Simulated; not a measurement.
Born–Oppenheimer molecular dynamics of BH3O (5 atoms, charge 0, multiplicity 1). It starts from a relaxed structure.

Theory: RKS CAM-B3LYP/def2-SVP.

- ensemble: NVT, Nosé–Hoover chain
- time step: 1 fs
- steps asked: 150
- set temperature: 500 K
- thermostat: time constant 100 fs, chain length 1
- seed: 419388

First frame:

```xyz
5
Properties=species:S:1:pos:R:3
B -0.018 -0.024 0.010
O -0.002 -0.109 1.350
H -0.879 -0.175 1.747
H 1.051 0.061 -0.539
H -1.063 -0.034 -0.602
```

(1) What does the run give?

(2) What happens to the structure?

(3) How do temperature and energy run in time?

Answers

(1) All steps were run.

| Item | Value |
| --- | --- |
| steps done | 150 |
| time covered | 150 fs |
| mean temperature over the second half | 339 K |
| spread of the potential energy over the second half | 13.2 meV per atom |
| mean potential energy of the second half above the start | 27.9 meV per atom |

The conserved energy stayed within 2.9 meV per atom of its start (net change 0.66 meV per atom), so the integration is sound. The mean temperature of the second half is 32 % below the set value. A run of 0.15 ps of so small a system gives no equilibrium averages.

(2) The same pairs are bonded in the first frame and the last. Pairs count as bonded within 1.25 times the sum of covalent radii (0.12 Å more for H–H). The details hang on the random start.

(3) 
| time (fs) | T (K) | potential energy less start (eV) | conserved less start (meV/atom) |
| --- | --- | --- | --- |
| 0.0 | 500 | 0.000 | 0.00 |
| 5.0 | 271 | 0.092 | 0.73 |
| 10.0 | 50 | 0.183 | 1.68 |
| 15.0 | 118 | 0.157 | 1.59 |
| 20.0 | 362 | 0.058 | 0.56 |
| 25.0 | 447 | 0.024 | 0.08 |
| 30.0 | 250 | 0.104 | 0.67 |
| 35.0 | 83 | 0.175 | 1.62 |
| 40.0 | 168 | 0.144 | 1.65 |
| 45.0 | 373 | 0.063 | 0.64 |
| 50.0 | 390 | 0.056 | 0.17 |
| 55.0 | 262 | 0.110 | 0.65 |
| 60.0 | 159 | 0.157 | 1.60 |
| 65.0 | 207 | 0.143 | 1.70 |
| 70.0 | 338 | 0.092 | 0.74 |
| 75.0 | 369 | 0.081 | 0.31 |
| 80.0 | 330 | 0.101 | 0.73 |
| 85.0 | 251 | 0.141 | 1.60 |
| 90.0 | 179 | 0.176 | 1.78 |
| 95.0 | 317 | 0.123 | 0.80 |
| 100.0 | 421 | 0.085 | 0.47 |
| 105.0 | 417 | 0.093 | 0.93 |
| 110.0 | 301 | 0.150 | 1.72 |
| 115.0 | 135 | 0.224 | 1.94 |
| 120.0 | 318 | 0.153 | 0.89 |
| 125.0 | 569 | 0.060 | 0.58 |
| 130.0 | 522 | 0.089 | 1.13 |
| 135.0 | 202 | 0.228 | 2.09 |
| 140.0 | 127 | 0.265 | 2.16 |
| 145.0 | 479 | 0.130 | 0.75 |
| 150.0 | 706 | 0.051 | 0.66 |

The run took 91 s on 1 thread of Arm Neoverse V2 (shared host), peak memory 0.082 GiB.
